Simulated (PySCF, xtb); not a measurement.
Bonds broken one at a time in the series formyl-X. All species are isolated molecules in the gas phase. One relaxed conformer stands for each flexible species; it need not be the lowest. Strings in code marks are SMILES. Quantity: homolytic bond dissociation enthalpy at 298 K (no spin–orbit term). Enthalpy corrections at 298 K come from GFN2-xTB frequencies (xtb). Level 1: PBE-D3(BJ)/def2-TZVP // PBE0-D3(BJ)/def2-TZVP (PySCF). Level 2: TPSSh-D3(BJ)/def2-TZVP // PBE0-D3(BJ)/def2-TZVP (PySCF).

| case | level 1 (kcal/mol) | level 2 (kcal/mol) |
|---|---|---|
| C–C bond of `CC(C)C=O` (C–C–C–O torsion 119°), giving `C[CH]C=O` (C–C–C–O torsion 180°) and `[CH3]` | 74.8 | withheld |
| C–S bond of `CSC=O` (C–S–C–O torsion 0°), giving `O=C[S]` and `[CH3]` | 79.7 | 74.6 |
| C–O bond of `COC=O` (C–O–C–O torsion 0°), giving `[CH3]` and `[O]C=O` | 80.4 | 81.3 |
| C–C bond of `CCC=O` (C–C–C–O torsion 126°), giving `[CH2]C=O` (H–C–C–O torsion 180°) and `[CH3]` | 80.4 | 74.4 |
| O–C bond of `COC=O` (C–O–C–O torsion 0°), giving `C[O]` and `[CH]=O` | 98.0 | 93.5 |
| N–C bond of `NC=O` (H–N–C–O torsion 0°), giving `[CH]=O` and `[NH2]` | 103.9 | 96.6 |
| C–C bond of `N#CC=O`, giving `[CH]=O` and `[C]#N` | 105.3 | 102.5 |
| C–C bond of `C#CC=O`, giving `[CH]=O` and `[C]#C` | 117.9 | 113.2 |

Fit level 2 = a + b·x to the 7 complete rows by least squares, with x = level 1 in kcal/mol. Give a, b and the rms residual, and predict the withheld value.

Means of the 7 rows: x̄ = 95.086, ȳ = 90.871 kcal/mol. Σ(x − x̄)² = 1379.1 and Σ(x − x̄)(y − ȳ) = 1319.1, so b = 0.956 and a = ȳ − b·x̄ = -0.03 kcal/mol. The rms residual is 2.37 kcal/mol. At x = 74.8 the line gives 71.5 kcal/mol, outside the range of the fitted rows. The run for C–C bond of `CC(C)C=O` (C–C–C–O torsion 119°), giving `C[CH]C=O` (C–C–C–O torsion 180°) and `[CH3]` gave 69.7 kcal/mol, so the line is off by 1.8 kcal/mol, within twice the rms residual.

Codes: PySCF, xtb.
